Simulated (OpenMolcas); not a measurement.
**One shape, several levels: doublet [CH3]2+**

We compute a comparison of 6 runs (UHF/6-31G, U-r2SCAN/6-31G, UB3LYP/6-31G, UPBE0/6-31G, USVWN5/6-31G, ROCCSD(T)/6-31G) of doublet [CH3]2+. 

The calculation is run with OpenMolcas 26.06.

### 1 The system as given

[CH3]2+ has 4 atoms, charge +2, and is taken as a doublet. SMILES of the parent species: `[CH3+]`. Geometry: relaxed at GFN2-xTB. That shape belongs to the parent species and isn't relaxed for this state.

Bond lengths: C1–H2 1.103 Å, C1–H3 1.103 Å, C1–H4 1.103 Å. Angles: H2–C1–H3 119.9°, H2–C1–H4 120.1°, H3–C1–H4 120.0°.

### 2 A single-point energy at UHF/6-31G (run 1)

mol.inp

```
* CH3 Hartree-Fock

&GATEWAY
 BASLIB = $CurrDir
 COORD
 4
 angstrom
 C        0.000420      -0.000440      -0.000010
 H        0.271950       0.604130       0.882170
 H       -1.001660       0.102540      -0.449280
 H        0.729290      -0.706230      -0.432890
 BASIS = 6-31G
 GROUP = NoSym

&SEWARD

&SCF
 UHF
 CHARGE = 2
 SPIN = 2
 THRESHOLDS = 1e-10 1e-07 1e-07 1e-05
 PRORBITALS = 1 1
```

The basis set 6-31G is read from a file made from the Basis Set Exchange's data (not shown).

Run with:

```bash
$ export MOLCAS_MEM=1860
$ pymolcas mol.inp > mol.log
```

Output:

```text
--- Start Module: gateway ---
[...]
--- Stop Module: gateway /rc=_RC_ALL_IS_WELL_ ---
--- Start Module: seward ---
[...]
      Basis functions           15
--- Stop Module: seward /rc=_RC_ALL_IS_WELL_ ---
--- Start Module: scf ---
[...]
       Convergence after  32 Iterations
[...]
::    Total SCF energy                                -38.3117519438
[...]
      Total spin, S                                     0.5045690041
[...]
      Total electronic charge=    7.000000
      Total            charge=    2.000000
[...]
      Dipole Moment (debye):
      Origin of the operator (angstrom)=    0.0003   -0.0003   -0.0000
                   X= -4.5148E-01               Y=  3.6339E-01               Z=  1.7815E-01           Total=  6.0632E-01
      Center of Charge (angstrom)
[...]
--- Stop Module: scf /rc=_RC_ALL_IS_WELL_ ---
[...]
```

It took 2.1 s on 1 thread of Arm Neoverse V1, shared host; peak memory 0.37 GiB.

### 3 A single-point energy at U-r2SCAN/6-31G (run 2)

mol.inp

```
>>> EXPORT MOLCAS_PRINT=2

&gateway
  baslib
  $CurrDir
  coord
  4
  angstrom
  C        0.000420      -0.000440      -0.000010
  H        0.271950       0.604130       0.882170
  H       -1.001660       0.102540      -0.449280
  H        0.729290      -0.706230      -0.432890
  basis
  6-31G
  group
  NoSym

&seward
  gridinput
  Grid=UltraFine
  End of Grid

&scf
  uhf
  charge
  2
  spin
  2
  ksdft
  2
  1.0 MGGA_X_R2SCAN
  1.0 MGGA_C_R2SCAN
  thresholds
  1e-10 1e-07 1e-07 1e-05
  prorbitals
  1 1
```

The basis set 6-31G is read from a file made from the Basis Set Exchange's data (not shown).

Run with:

```bash
$ export MOLCAS_MEM=1860
$ pymolcas mol.inp > mol.log
```

Output:

```text
--- Start Module: gateway ---
[...]
--- Stop Module: gateway /rc=_RC_ALL_IS_WELL_ ---
--- Start Module: seward ---
[...]
      Basis functions           15
--- Stop Module: seward /rc=_RC_ALL_IS_WELL_ ---
--- Start Module: scf ---
[...]
       Convergence after  23 Iterations
[...]
::    Total KS-DFT energy                             -38.4992729883
[...]
      Total spin, S                                     0.5013113681
[...]
      Total electronic charge=    7.000000
      Total            charge=    2.000000
[...]
      Dipole Moment (debye):
      Origin of the operator (angstrom)=    0.0003   -0.0003   -0.0000
                   X= -4.3115E-01               Y=  5.6437E-02               Z= -1.7945E-01           Total=  4.7040E-01
      Center of Charge (angstrom)
[...]
--- Stop Module: scf /rc=_RC_ALL_IS_WELL_ ---
[...]
```

Wall time 11 s (1 thread of Arm Neoverse V1, shared host); peak memory 0.37 GiB.

Runs 3 to 5 aren't shown in full; the table further down has their settings and results.

### 4 A single-point energy at ROCCSD(T)/6-31G (run 6)

mol.input

```
* CH3 CCSD(T)
&GATEWAY
BASLIB=$CurrDir
COORD
4
angstrom
C        0.000420      -0.000440      -0.000010
H        0.271950       0.604130       0.882170
H       -1.001660       0.102540      -0.449280
H        0.729290      -0.706230      -0.432890
BASIS=6-31G
GROUP=NoSym
&SEWARD
&SCF
UHF
CHARGE=2
SPIN=2
THRESHOLDS=1e-10 1e-07 1e-07 1e-05
PRORBITALS=1 1
&RASSCF
FILEORB=$Project.UnaOrb
SPIN=2
NACTEL=1 0 0
INACTIVE=3
RAS2=1
OUTORBITALS=Canonical
ORBLISTING=Nothing
&MOTRA
JOBIPH
FROZEN=1
&CCSDT
CCT
TRIPLES=3
ITERATIONS=80
ACCURACY=1e-08
EXTRAPOLATION=5 4
```

The basis set 6-31G is read from a file made from the Basis Set Exchange's data (not shown).

Run with:

```bash
$ export MOLCAS_MEM=1860
$ pymolcas mol.input > mol.log
```

Output:

```text
--- Start Module: gateway ---
[...]
--- Stop Module: gateway /rc=_RC_ALL_IS_WELL_ ---
[...]
      Basis functions           15
[...]
       Convergence after  32 Iterations
[...]
::    Total SCF energy                                -38.3117519438
[...]
      Total spin, S                                     0.5045690041
[...]
      Number of active orbitals                  1
[...]
      Spin quantum number                      0.5
[...]
      Active orbitals                            1
[...]
      Number of CSFs                             1
[...]
      Number of root(s) required                 1
[...]
      Convergence after 20 iterations
[...]
      printout of CI-coefficients larger than  0.05 for root  1
      energy=     -38.308870
      conf/sym  1     Coeff  Weight
             1  u   1.00000 1.00000
      Natural orbitals and occupation numbers for root  1
      sym 1:   1.000000
      ************************************************************************************************************************
      *                                                    Final results                                                     *
[...]
::    RASSCF root number  1 Total energy:    -38.30887024
[...]
      Total electronic charge=    7.000000
      Total            charge=    2.000000
[...]
      Dipole Moment (debye):
      Origin of the operator (angstrom)=    0.0003   -0.0003   -0.0000
                   X= -6.5924E-01               Y=  8.0097E-02               Z= -2.8144E-01           Total=  7.2126E-01
      Center of Charge (angstrom)
[...]
--- Start Module: motra ---
[...]
      *** WARNING: Default frozen orbitals is overwritten by user input.
      *** Default values:   1
[...]
--- Stop Module: motra /rc=_RC_ALL_IS_WELL_ ---
--- Start Module: ccsdt ---
[...]
      Convergence after                    26  Iterations
      Total energy (diff) :     -38.37435418       0.00000001
[...]
 METHOD                       : CCSD+T(CCSD)+<T3(1)WT1>+<T3(1)UT2> = CCSD(T)
[...]
       CCSD     =       -38.3743541844879
[...]
--- Stop Module: ccsdt /rc=_RC_ALL_IS_WELL_ ---
[...]
```

It took 3.3 s on 1 thread of Arm Neoverse V1, shared host; peak memory 0.37 GiB.

### 5 The series

```tsv
run	level	integration grid	frozen core orbitals	energy (Eh)	HOMO energy (eV)	LUMO energy (eV)	⟨S²⟩	wall time
1	UHF/6-31G	–	–	-38.311752	-36.35	-23.57	0.759	2.1 s
2	U-r2SCAN/6-31G	UltraFine	–	-38.499273	-31.21	-30.08	0.753	11 s
3	UB3LYP/6-31G	UltraFine	–	-38.533690	-32.19	-29.62	0.753	11 s
4	UPBE0/6-31G	UltraFine	–	-38.476745	-32.46	-29.07	0.752	9.6 s
5	USVWN5/6-31G	UltraFine	–	-38.117705	-30.89	-30.54	0.751	8.4 s
6	ROCCSD(T)/6-31G	–	1	-38.375005	–	–	–	3.3 s
```

### 6 Summary of results

```
             quantity         value
  run 6: total energy  -38.37501 Eh
run 6: (T) correction     -0.65 mEh
```

In words: Totals of different functionals can't be ranked against each other. All runs together took 46 s, the longest 11 s.
